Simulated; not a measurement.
Input file:

```yaml
crystal:
  periodic: [false, false, false]
  atoms:
    - {symbol: N, position_ang: [0.000000, -0.085221, 1.595178]}
    - {symbol: Ga, position_ang: [0.000000, 0.039967, -0.365830]}
    - {symbol: H, position_ang: [0.000000, -0.956347, 2.102541]}
    - {symbol: H, position_ang: [0.000000, 0.708514, 2.212826]}
    - {symbol: H, position_ang: [0.000000, -1.332551, -1.176730]}
basis:
  gaussian: {orbitals: cc-pVTZ}
magnetization: {spin_polarized: false, initial_magnetization: 1}
correlation: {method: ccsdt_q, electrons: outside_noble_gas}
```

```sh
$ dft run in.yaml --threads 2 --pin off --events-out ev --progress --plain --max-ram 16896MiB --backend cuda --devices 0, --max-vram 18GiB
```

Output:

```
1448 factors; integrals over basis functions are off by at most 2.6e-7 eV
mean field evaluation 1: about -53860.7292 eV, gradient 3.7e1 eV
mean field evaluation 2: about -53860.7317 eV, gradient 3.7e1 eV
mean field evaluation 4: about -53864.2797 eV, gradient 2.7e0 eV
mean field evaluation 8: about -53864.3657 eV, gradient 2.1e-1 eV
mean field evaluation 16: about -53862.4504 eV, gradient 2.8e1 eV
mean field evaluation 32: about -53861.8436 eV, gradient 1.5e0 eV
mean field evaluation 64: about -53861.2131 eV, gradient 1.8e-1 eV
mean field evaluation 96: about -53861.2133 eV, gradient 2.8e-2 eV
mean field evaluation 128: about -53864.3661 eV, gradient 5.2e-2 eV
mean field evaluation 160: about -53855.5253 eV, gradient 1.1e-1 eV
mean field evaluation 192: about -53857.2701 eV, gradient 1.8e-1 eV
mean field evaluation 224: about -53861.2133 eV, gradient 1.8e-4 eV
mean field -53864.36608518 eV, -1979.4789430516 hartree, gradient 1.5e-6 eV, S^2 0.750000; 5 other end points of the search recorded, 0 dependent functions left out
determinant -53864.36608518 eV, -1979.4789430516 hartree, with singles and doubles -53872.71395298 eV, -1979.7857215349 hartree
determinant -53861.80446670 eV, -1979.3848053088 hartree, with singles and doubles -53869.81420376 eV, -1979.6791577166 hartree
determinant -53861.21327604 eV, -1979.3630794530 hartree, with singles and doubles -53869.81578941 eV, -1979.6792159884 hartree
15 core orbitals not correlated: weight in the atoms' cores, before any rotation towards them, 0.982 or more for the frozen orbitals, at most 0.031 for the correlated occupied ones
reference -53864.36608518 eV, -1979.4789430516 hartree; 6, 5 occupied and 94, 95 virtual orbitals, 1448 factors
second order -7.74311671 eV of doubles, -0.01995463 eV of singles
cycle   1  -7.95642501 eV  change   -1.9e-1 eV  update   8.5e-2
cycle   2  -8.33889878 eV  change   -3.8e-1 eV  update   4.4e-2
cycle   3  -8.60875774 eV  change   -2.7e-1 eV  update   2.5e-2
cycle   4  -8.58781668 eV  change    2.1e-2 eV  update   1.1e-2
cycle   5  -8.56172440 eV  change    2.6e-2 eV  update   7.1e-3
cycle   6  -8.56918206 eV  change   -7.5e-3 eV  update   2.7e-3
cycle   7  -8.57469885 eV  change   -5.5e-3 eV  update   1.4e-3
cycle   8  -8.57383863 eV  change    8.6e-4 eV  update   6.5e-4
cycle   9  -8.57311316 eV  change    7.3e-4 eV  update   3.6e-4
cycle  10  -8.57353759 eV  change   -4.2e-4 eV  update   2.1e-4
cycle  11  -8.57326173 eV  change    2.8e-4 eV  update   1.3e-4
cycle  12  -8.57330084 eV  change   -3.9e-5 eV  update   7.2e-5
cycle  13  -8.57336874 eV  change   -6.8e-5 eV  update   3.6e-5
cycle  14  -8.57335265 eV  change    1.6e-5 eV  update   1.7e-5
cycle  15  -8.57334863 eV  change    4.0e-6 eV  update   9.3e-6
cycle  16  -8.57335765 eV  change   -9.0e-6 eV  update   4.6e-6
cycle  17  -8.57336002 eV  change   -2.4e-6 eV  update   2.5e-6
cycle  18  -8.57335963 eV  change    3.9e-7 eV  update   1.2e-6
perturbative correction -0.01712663 eV, -0.0006293922 hartree
Total energy: -53872.95657144 eV, -1979.7946375990 hartree
```

Ran on 2 threads of AMD EPYC 7R13 with a shared H100 80 GB, shared host: 24 s wall, 1.2 GiB peak host memory.
